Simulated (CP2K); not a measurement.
# SF (Monosulfur monofluoride): PM6

Aim: the vertical ionisation energy of SF (Monosulfur monofluoride) at PM6, from 2 runs. 

The calculation is run with CP2K 2026.2.

8 further runs of the same task are left out: 8 that didn't finish.

### 1 Starting point

SF has 2 atoms, charge 0, and is taken as a doublet. SMILES: `F[S]`. The shape is that of a PBE0-D4/def2-TZVP optimisation.

Bond lengths: F1–S2 1.594 Å.

### 2 A single-point energy at PM6

Input file molecule.pdb:

```
HETATM    1 F    MOL A   1       0.000   0.000   0.016  1.00  0.00           F
HETATM    2 S    MOL A   1       0.000   0.000   1.610  1.00  0.00           S
END
```

Input file mol.inp:

```
&GLOBAL
    PROJECT_NAME mol
    RUN_TYPE ENERGY
    PRINT_LEVEL MEDIUM
&END
&FORCE_EVAL
    METHOD QUICKSTEP
    &DFT
        MULTIPLICITY 2
        LSD T
        &QS
            METHOD PM6
            EPS_DEFAULT 1.0E-10
            &SE
                &COULOMB
                    CUTOFF [angstrom] 50
                    RC_RANGE [angstrom] 0
                &END
                &EXCHANGE
                    CUTOFF [angstrom] 50
                    RC_RANGE [angstrom] 0
                &END
            &END
        &END
        &POISSON
            PERIODIC NONE
            POISSON_SOLVER ANALYTIC
        &END
        &SCF
            SCF_GUESS ATOMIC
            EPS_SCF 1.0E-07
            MAX_SCF 150
            ADDED_MOS 2
            &DIAGONALIZATION
                ALGORITHM STANDARD
            &END
            &MIXING
                METHOD DIRECT_P_MIXING
                ALPHA 0.4
            &END
        &END
        &PRINT
            &MOMENTS
                PERIODIC F
                REFERENCE COM
                MAX_MOMENT 1
            &END
            &MO ON
                ENERGIES T
                OCCUPATION_NUMBERS T
                NDIGITS 6
                &EACH
                    QS_SCF 0
                &END
                ADD_LAST NUMERIC
            &END
            &HIRSHFELD OFF
            &END
        &END
    &END
    &SUBSYS
        &CELL
            ABC 12 12 13.6
            PERIODIC NONE
        &END
        &TOPOLOGY
            COORD_FILE_NAME molecule.pdb
            COORD_FILE_FORMAT PDB
            CONN_FILE_FORMAT OFF
            &CENTER_COORDINATES
            &END
        &END
    &END
&END
```

On the command line:

```console
$ OMP_NUM_THREADS=1 cp2k.psmp -i mol.inp > mol.out 2>&1
```

Standard output:

```text
CP2K| version string:                                       CP2K version 2026.2
[...]
 GLOBAL| Method name                                                        CP2K
[...]
 GLOBAL| Run type                                                         ENERGY
[...]
                             - Atoms:                                          2
[...]
                             - Spherical basis functions:                     13
[...]
 Number of electrons:                                                          7
[...]
     1 P_Mix/Diag. 0.40E+00    0.0     0.62975768       -22.3777621940 -2.24E+01
[...]
    40 DIIS/Diag.  0.10E-06    0.0     0.00000010       -23.6615610014 -9.24E-14
  *** SCF run converged in    40 steps ***
  Core-core repulsion energy [eV]:                            294.04422242809892
  Core Hamiltonian energy [eV]:                             -1047.13345851394843
  Two-electron integral energy [eV]:                          218.45083406165301
  Electronic energy [eV]:                                    -937.90804148312191
  Total energy [eV]:                                         -643.86381905502299
  Atomic reference energy [eV]:                               643.59912765754461
  Heat of formation [kcal/mol]:                                -6.10392911585760
[...]
 SE_DIPOLE| Moment [Debye]         -0.00000000      -0.00000000      -0.96493569
 SE_DIPOLE| Derivative [a.u.]       0.00000000       0.00000000       0.00000000
 ENERGY| Total FORCE_EVAL ( QS ) energy [hartree]            -23.661561001422236
[...]
```

Wall time 0.32 s (1 thread of Arm Neoverse V1, shared host).

### 3 The singlet cation

molecule.pdb is that of step 2.

Input file qs.inp:

```
&global
  project qs
  run_type ENERGY
  print_level MEDIUM
&end global

&force_eval
  method QUICKSTEP
  &dft
    charge 1
    &qs
      method PM6
      eps_default 1.0E-10
      &se
        &coulomb
          cutoff [angstrom] 50
          rc_range [angstrom] 0
        &end coulomb
        &exchange
          cutoff [angstrom] 50
          rc_range [angstrom] 0
        &end exchange
      &end se
    &end qs
    &poisson
      periodic NONE
      poisson_solver ANALYTIC
    &end poisson
    &scf
      scf_guess ATOMIC
      eps_scf 1.0E-07
      max_scf 150
      added_mos 2
      &diagonalization
        algorithm STANDARD
      &end diagonalization
      &mixing
        method DIRECT_P_MIXING
        alpha 0.4
      &end mixing
    &end scf
    &print
      &moments
        periodic F
        reference COM
        max_moment 1
      &end moments
      &mo ON
        energies T
        occupation_numbers T
        ndigits 6
        &each
          qs_scf 0
        &end each
        add_last NUMERIC
      &end mo
      &hirshfeld OFF
      &end hirshfeld
    &end print
  &end dft
  &subsys
    &cell
      abc 12 12 13.6
      periodic NONE
    &end cell
    &topology
      coord_file_name molecule.pdb
      coord_file_format PDB
      conn_file_format OFF
      &center_coordinates
      &end center_coordinates
    &end topology
  &end subsys
&end force_eval
```

On the command line:

```console
$ OMP_NUM_THREADS=1 cp2k.psmp qs.inp > qs.out
```

Standard output:

```text
CP2K| version string:                                       CP2K version 2026.2
[...]
 GLOBAL| Method name                                                        CP2K
[...]
 GLOBAL| Run type                                                         ENERGY
[...]
                             - Atoms:                                          2
[...]
                             - Spherical basis functions:                     13
[...]
 Number of electrons:                                                         12
[...]
     1 P_Mix/Diag. 0.40E+00    0.0     1.24358368       -21.8232851848 -2.18E+01
[...]
    35 DIIS/Diag.  0.73E-07    0.0     0.00000006       -23.2736385602 -1.03E-13
  *** SCF run converged in    35 steps ***
  Core-core repulsion energy [eV]:                            294.04422242809892
  Core Hamiltonian energy [eV]:                             -1002.90948231420055
  Two-electron integral energy [eV]:                          151.11469457137480
  Electronic energy [eV]:                                    -927.35213502851309
  Total energy [eV]:                                         -633.30791260041428
  Atomic reference energy [eV]:                               643.59912765754461
  Heat of formation [kcal/mol]:                               237.32107587621601
[...]
 SE_DIPOLE| Moment [Debye]         -0.00000000      -0.00000000      -3.20276135
 SE_DIPOLE| Derivative [a.u.]       0.00000000       0.00000000       0.00000000
 ENERGY| Total FORCE_EVAL ( QS ) energy [hartree]            -23.273638560202276
[...]
```

Wall time 0.28 s (1 thread of Arm Neoverse V1, shared host).

### 4 Outcome

Level: PM6.

| quantity | value |
| --- | --- |
| doublet SF: total energy | -23.66156 Eh |
| doublet SF: dipole moment | 0.96 D |
| doublet SF: HOMO energy (highest over α and β) | -9.48 eV |
| doublet SF: LUMO energy (lowest over α and β) | -2.59 eV |
| doublet SF: heat of formation | -6.1 kcal/mol |
| singlet cation: total energy | -23.27364 Eh |
| singlet cation: HOMO energy | -16.58 eV |
| singlet cation: LUMO energy | -10.44 eV |
| singlet cation: HOMO–LUMO gap | 6.14 eV |
| singlet cation: heat of formation | 237.3 kcal/mol |
| vertical ionisation energy (to the singlet cation) | 10.556 eV |

Removing an electron at fixed nuclei costs 10.56 eV (243 kcal/mol). Only the singlet of the ionised species was computed; a triplet could lie lower.
